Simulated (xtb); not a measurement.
Input for xtb (acetyl cation, singlet, at the bent geometry of the neutral radical, not relaxed for the cation):
```
$ xtb mol.xyz --gfn 2 --chrg 1 --uhf 0 --json

# file mol.xyz
6

C     -0.98280623    -0.64031730     0.00918186
C      0.00892753     0.45680593     0.00356209
H     -0.51469410    -1.62955370    -0.00565307
H     -1.60234727    -0.53869636     0.89822118
H     -1.62802750    -0.52448715    -0.85962290
O      1.19854263     0.47422569    -0.01367611
```

Question: Predict the total energy from xtb with GFN2-xTB.

Answer: -9.3116 Eh

Question: Estimate the HOMO-LUMO gap that GFN2-xTB returns for this input.

Answer: 3.46 eV

Question: Give the partial charges in atom order at the level GFN2-xTB.

Answer: C1 -0.14, C2 0.35, H3 0.24, H4 0.23, H5 0.23, O6 0.09
